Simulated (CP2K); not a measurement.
# C5H5Cl (SMILES CC1=CC/1=C\Cl) at PM3

Aim: the energy change on altering one bond length of C5H5Cl at PM3, from 2 runs. 

The calculation is run with CP2K 2026.2.

4 further runs of the same task are left out: 2 that didn't finish, 2 set aside as unsound or not needed.

### Step 1. The system as given

C5H5Cl: 11 atoms, total charge 0, spin state singlet. As SMILES, `CC1=CC/1=C\Cl`. The coordinates come from a GFN2-xTB relaxation.

Bond lengths: C1–C2 1.461 Å, C2–C3 1.325 Å, C2–C4 1.451 Å, C3–C4 1.452 Å, C4–C5 1.308 Å, C5–Cl6 1.749 Å, C1–H7 1.088 Å, C1–H8 1.090 Å, C1–H9 1.090 Å, C3–H10 1.062 Å, C5–H11 1.075 Å. Some angles: C1–C2–C3 151.5°, C1–C2–C4 145.6°, C3–C2–C4 62.9°, C2–C3–C4 62.8°, C2–C4–C3 54.3°, C2–C4–C5 153.1°, C3–C4–C5 152.6°, C4–C5–Cl6 121.3°, C2–C1–H7 111.0°, C2–C1–H8 109.8°.

### Step 2. Energy and gradient at PM3

File molecule.xyz:

```xyz
11

C      0.007070    -1.353870     1.310870
C      0.353720    -0.213670     0.465290
C      1.166040     0.772920     0.115620
C     -0.060230     0.622480    -0.646280
C     -0.886540     0.973650    -1.597470
Cl    -0.540650     2.328260    -2.648590
H      0.809030    -1.578240     2.011680
H     -0.189040    -2.227600     0.689470
H     -0.904970    -1.132280     1.865820
H      2.064540     1.322480     0.251430
H     -1.818960     0.485890    -1.817850
```

File calc.inp:

```
&GLOBAL
   PROJECT calc
   RUN_TYPE ENERGY_FORCE
   PRINT_LEVEL MEDIUM
&END GLOBAL

&FORCE_EVAL
   METHOD QS
   &DFT
      &QS
         METHOD PM3
         EPS_DEFAULT 1.0E-10
         &SE
            &COULOMB
               CUTOFF [angstrom] 50
               RC_RANGE [angstrom] 0
            &END COULOMB
            &EXCHANGE
               CUTOFF [angstrom] 50
               RC_RANGE [angstrom] 0
            &END EXCHANGE
         &END SE
      &END QS
      &POISSON
         PERIODIC NONE
         POISSON_SOLVER ANALYTIC
      &END POISSON
      &SCF
         SCF_GUESS ATOMIC
         EPS_SCF 1.0E-07
         MAX_SCF 40
         &OT
            MINIMIZER DIIS
            PRECONDITIONER FULL_SINGLE_INVERSE
         &END OT
         &OUTER_SCF
            EPS_SCF 1.0E-07
            MAX_SCF 5
         &END OUTER_SCF
      &END SCF
      &PRINT
         &MOMENTS
            PERIODIC F
            REFERENCE COM
            MAX_MOMENT 1
         &END MOMENTS
         &MO_CUBES
            NLUMO 5
            NHOMO -1
            WRITE_CUBE F
         &END MO_CUBES
         &HIRSHFELD OFF
         &END HIRSHFELD
      &END PRINT
   &END DFT
   &SUBSYS
      &CELL
         ABC 19.9 20.6 20.7
         PERIODIC NONE
      &END CELL
      &TOPOLOGY
         COORD_FILE_NAME molecule.xyz
         COORD_FILE_FORMAT XYZ
         &CENTER_COORDINATES
         &END CENTER_COORDINATES
      &END TOPOLOGY
   &END SUBSYS
   &PRINT
      &FORCES ON
      &END FORCES
   &END PRINT
&END FORCE_EVAL
```

The run is started by

```
$ OMP_NUM_THREADS=1 cp2k.psmp -i calc.inp -o calc.out
```

The program printed:

```text
CP2K| version string:                                       CP2K version 2026.2
[...]
 GLOBAL| Method name                                                        CP2K
[...]
 GLOBAL| Run type                                                   ENERGY_FORCE
[...]
                             - Atoms:                                         11
[...]
                             - Spherical basis functions:                     29
[...]
 Number of electrons:                                                         32
[...]
     1 OT DIIS     0.80E-01    0.0     0.32366683       -28.5062946005 -2.85E+01
[...]
    25 OT DIIS     0.80E-01    0.0     0.00000009       -36.1245717544 -1.90E-12
  *** SCF run converged in    25 steps ***
  Core-core repulsion energy [eV]:                           2338.74085888907030
  Core Hamiltonian energy [eV]:                             -1475.99221677810760
  Two-electron integral energy [eV]:                        -3691.49646154672837
  Electronic energy [eV]:                                   -3321.74044755147179
  Total energy [eV]:                                         -982.99958866240161
  Atomic reference energy [eV]:                               986.31750111435144
  Heat of formation [kcal/mol]:                                76.51288486234314
[...]
 SE_DIPOLE| Moment [Debye]         -0.68810360       1.60962236      -2.07580237
 SE_DIPOLE| Derivative [a.u.]       0.00000000       0.00000000       0.00000000
 *** WARNING in qs_scf_post_se.F:140 :: Printing of MO cube files not ***
 *** implemented for Semi-Empirical method.                           ***
 ENERGY| Total FORCE_EVAL ( QS ) energy [hartree]            -36.124571754390232
 FORCES| Atomic forces [hartree/bohr]
 FORCES|   Atom     x               y               z               |f|
 FORCES|      1  3.13036344E-03  1.49645654E-02 -1.14652815E-02   1.91099469E-02
 FORCES|      2 -1.35630541E-02 -9.81645981E-03 -6.18440893E-04   1.67541573E-02
 FORCES|      3 -1.11807139E-02  4.22649437E-04 -8.64312696E-03   1.41382686E-02
 FORCES|      4  2.06065248E-02 -4.39803420E-03  1.93943586E-02   2.86376101E-02
 FORCES|      5  3.98048727E-03  1.85785226E-02 -1.49588777E-02   2.41820967E-02
 FORCES|      6 -8.43966537E-04 -1.30053167E-02  1.19380625E-02   1.76739322E-02
 FORCES|      7  3.29191959E-03 -1.83124926E-03  3.49270226E-03   5.13703976E-03
 FORCES|      8  1.94481259E-04 -5.03297469E-03 -2.51183729E-03   5.62831979E-03
 FORCES|      9 -3.88356143E-03  9.56683562E-04  3.88366117E-03   5.57495443E-03
 FORCES|     10  7.50686228E-03  5.37704362E-03  3.28479700E-04   9.23977696E-03
 FORCES|     11 -9.23934268E-03 -6.21542990E-03 -8.39699926E-04   1.11670103E-02
 FORCES| Sum     4.16333634E-17  6.17561557E-16 -1.03389519E-15
 FORCES| Total atomic force                                       1.20501240E-15
[...]
```

Run time: 0.78 s. Hardware: 1 thread of Arm Neoverse V1, shared host.

### Step 3. The distorted shape

File molecule.xyz:

```xyz
11

C     -0.113986    -1.827962     1.678745
C      0.232664    -0.687762     0.833165
C      1.044984     0.298828     0.483495
C     -0.181286     0.148388    -0.278405
C     -1.007596     0.499558    -1.229595
Cl    -0.540650     2.328260    -2.648590
H      0.687974    -2.052332     2.379555
H     -0.310096    -2.701692     1.057345
H     -1.026026    -1.606372     2.233695
H      1.943484     0.848388     0.619305
H     -1.940016     0.011798    -1.449975
```

File run.inp:

```
&global
    project run
    run_type ENERGY_FORCE
    print_level MEDIUM
&end global

&force_eval
    method Quickstep
    &dft
        &qs
            method PM3
            eps_default 1.0E-10
            &se
                &coulomb
                    cutoff [angstrom] 50
                    rc_range [angstrom] 0
                &end coulomb
                &exchange
                    cutoff [angstrom] 50
                    rc_range [angstrom] 0
                &end exchange
            &end se
        &end qs
        &poisson
            periodic NONE
            poisson_solver ANALYTIC
        &end poisson
        &scf
            scf_guess ATOMIC
            eps_scf 1.0E-07
            max_scf 40
            &ot
                minimizer DIIS
                preconditioner FULL_SINGLE_INVERSE
            &end ot
            &outer_scf
                eps_scf 1.0E-07
                max_scf 5
            &end outer_scf
        &end scf
        &print
            &moments
                periodic F
                reference COM
                max_moment 1
            &end moments
            &mo_cubes
                nlumo 5
                nhomo -1
                write_cube F
            &end mo_cubes
            &hirshfeld OFF
            &end hirshfeld
        &end print
    &end dft
    &subsys
        &cell
            abc 19.9 21 21
            periodic NONE
        &end cell
        &topology
            coord_file_name molecule.xyz
            coord_file_format XYZ
            &center_coordinates
            &end center_coordinates
        &end topology
    &end subsys
    &print
        &forces ON
        &end forces
    &end print
&end force_eval
```

The run is started by

```
$ OMP_NUM_THREADS=1 cp2k.psmp run.inp > run.out
```

The program printed (excerpt; [...] marks lines left out):

```text
CP2K| version string:                                       CP2K version 2026.2
[...]
 GLOBAL| Method name                                                        CP2K
[...]
 GLOBAL| Run type                                                   ENERGY_FORCE
[...]
                             - Atoms:                                         11
[...]
                             - Spherical basis functions:                     29
[...]
 Number of electrons:                                                         32
[...]
     1 OT DIIS     0.80E-01    0.0     0.32698717       -28.5206195299 -2.85E+01
[...]
     3 OT DIIS     0.80E-01    0.0     0.00000007       -36.0381159926 -1.35E-12
  *** SCF run converged in     3 steps ***
  Core-core repulsion energy [eV]:                           2230.70998138601544
  Core Hamiltonian energy [eV]:                             -1474.71048269754692
  Two-electron integral energy [eV]:                        -3473.29301286016789
  Electronic energy [eV]:                                   -3211.35698912763064
  Total energy [eV]:                                         -980.64700774161554
  Atomic reference energy [eV]:                               986.31750111435144
  Heat of formation [kcal/mol]:                               130.76469401290606
[...]
 SE_DIPOLE| Moment [Debye]         -0.54448206       3.14331923      -3.44835050
 SE_DIPOLE| Derivative [a.u.]       0.00000000       0.00000000       0.00000000
 *** WARNING in qs_scf_post_se.F:140 :: Printing of MO cube files not ***
 *** implemented for Semi-Empirical method.                           ***
 ENERGY| Total FORCE_EVAL ( QS ) energy [hartree]            -36.038115992596239
[...]
```

It took 0.86 s on 1 thread of Arm Neoverse V1, shared host.

### Step 4. Results

At PM3:

| quantity | value |
| --- | --- |
| first shape: total energy | -36.12457 Eh |
| first shape: dipole moment | 2.72 D |
| first shape: heat of formation at this unrelaxed shape | 76.5 kcal/mol |
| first shape: largest force on an atom | 1.473 eV/Å |
| distorted shape: total energy | -36.03812 Eh |
| distorted shape: dipole moment | 4.70 D |
| distorted shape: heat of formation at this unrelaxed shape | 130.8 kcal/mol |
| distorted shape: largest force on an atom | 4.955 eV/Å |
| energy change with the C5–Cl6 bond stretched from 1.749 to 2.361 Å | 2.353 eV |

What this shows: With the C5–Cl6 bond stretched from 1.749 to 2.361 Å the energy rises by 2.35 eV (227 kJ/mol). The first shape isn't relaxed at this level, so the change isn't measured from a minimum. The largest force (first shape) is 1.47 eV/Å: the shape isn't a stationary point for this species at this level.
